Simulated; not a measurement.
Input (CCSD(T)/aug-cc-pV(D+d)Z): A basis named .json is the Basis Set Exchange file of that set.

Input:
```yaml
crystal:
  periodic: [false, false, false]
  atoms:
    - {symbol: B, position_ang: [0.58796144, 0.28727838, 0.11862470]}
    - {symbol: Cl, position_ang: [1.39300782, -0.91100787, -0.88783579]}
    - {symbol: Cl, position_ang: [-0.61998965, -0.34876974, 1.46410158]}
    - {symbol: Cl, position_ang: [-0.94594800, 1.17528397, -0.61115541]}
basis:
  gaussian:
    orbitals: aug-cc-pV_D+d_Z.json
magnetization: {spin_polarized: true, initial_magnetization: 2}
correlation: {method: ccsd_t, electrons: outside_noble_gas}
output: {forces: true}
```

Output:

```
WARN dft: RAYON_NUM_THREADS=1 ignored (pool sized by the plan → 1); use --threads N
Functional definition: HF
integrals: 0.34 GiB planned
1130 factors; integrals over basis functions are off by at most 5.2e-4 eV
mean field: 0.74 GiB planned
mean field evaluation 1: about -38180.2672 eV, gradient 1.1e1 eV
mean field evaluation 2: about -38180.2773 eV, gradient 1.1e1 eV
mean field evaluation 4: about -38181.8564 eV, gradient 2.8e0 eV
mean field evaluation 8: about -38181.9982 eV, gradient 2.2e-1 eV
mean field evaluation 16: about -38181.8426 eV, gradient 2.8e0 eV
mean field evaluation 32: about -38177.5399 eV, gradient 1.7e1 eV
mean field evaluation 64: about -38179.1661 eV, gradient 1.1e1 eV
mean field evaluation 96: about -38179.7019 eV, gradient 1.7e-1 eV
mean field evaluation 128: about -38180.5645 eV, gradient 4.1e-4 eV
mean field evaluation 160: about -38179.3752 eV, gradient 4.6e-3 eV
mean field evaluation 192: about -38179.3758 eV, gradient 5.5e-2 eV
mean field -38181.99958442 eV, -1403.1626040386 hartree, gradient 7.2e-6 eV, S^2 2.027088; 8 other end points of the search recorded, 0 dependent functions left out
determinant -38181.99958442 eV, -1403.1626040386 hartree, with singles and doubles -38197.21703657 eV, -1403.7218350903 hartree
determinant -38180.56446625 eV, -1403.1098644186 hartree, with singles and doubles -38195.95390521 eV, -1403.6754158690 hartree
determinant -38179.91127246 eV, -1403.0858599896 hartree, with singles and doubles -38195.50860249 eV, -1403.6590512957 hartree
determinant -38179.70421783 eV, -1403.0782508724 hartree, with singles and doubles -38194.91624308 eV, -1403.6372824891 hartree
16 core orbitals not correlated
reference -38181.99958442 eV, -1403.1626040386 hartree; 13, 11 occupied and 90, 92 virtual orbitals, 1130 factors
densities: 1.83 GiB planned
second order -14.08762508 eV of doubles, -0.00000000 eV of singles
coupled cluster: 1.20 GiB planned
cycle   1  -15.21369172 eV  change   -2.4e-1 eV  update   2.5e-2
cycle   2  -15.24069337 eV  change   -2.7e-2 eV  update   7.2e-3
cycle   3  -15.24507119 eV  change   -4.4e-3 eV  update   3.8e-3
cycle   4  -15.24611787 eV  change   -1.0e-3 eV  update   1.6e-3
cycle   5  -15.24619304 eV  change   -7.5e-5 eV  update   9.0e-4
cycle   6  -15.24638890 eV  change   -2.0e-4 eV  update   5.7e-4
cycle   7  -15.24646647 eV  change   -7.8e-5 eV  update   3.6e-4
cycle   8  -15.24646793 eV  change   -1.5e-6 eV  update   2.3e-4
cycle   9  -15.24645792 eV  change    1.0e-5 eV  update   9.9e-5
cycle  10  -15.24647077 eV  change   -1.3e-5 eV  update   6.6e-5
cycle  11  -15.24647527 eV  change   -4.5e-6 eV  update   4.9e-5
cycle  12  -15.24647232 eV  change    2.9e-6 eV  update   3.6e-5
cycle  13  -15.24647175 eV  change    5.7e-7 eV  update   1.9e-5
cycle  14  -15.24647021 eV  change    1.5e-6 eV  update   6.9e-6
cycle  15  -15.24646970 eV  change    5.1e-7 eV  update   3.2e-6
cycle  16  -15.24646911 eV  change    5.8e-7 eV  update   1.5e-6
cycle  17  -15.24646905 eV  change    6.4e-8 eV  update   6.6e-7
cycle  18  -15.24646910 eV  change   -5.4e-8 eV  update   3.5e-7
cycle  19  -15.24646921 eV  change   -1.0e-7 eV  update   1.8e-7
perturbative correction -0.57977969 eV, -0.0213065106 hartree
the calculation of the forces begins
Total energy: -38197.82583332 eV, -1403.7442079583 hartree
Atom 0 at     0.587961     0.287278     0.118625 Å, force     0.070400     0.281553     0.195713 eV/Å
Atom 1 at     1.393008    -0.911008    -0.887836 Å, force     0.197831    -0.301860    -0.252757 eV/Å
Atom 2 at    -0.619990    -0.348770     1.464102 Å, force    -0.126665    -0.024683     0.075957 eV/Å
Atom 3 at    -0.945948     1.175284    -0.611155 Å, force    -0.141566     0.044989    -0.018913 eV/Å
Dipole moment:    -0.264696     0.065818     0.089912 e Å
```
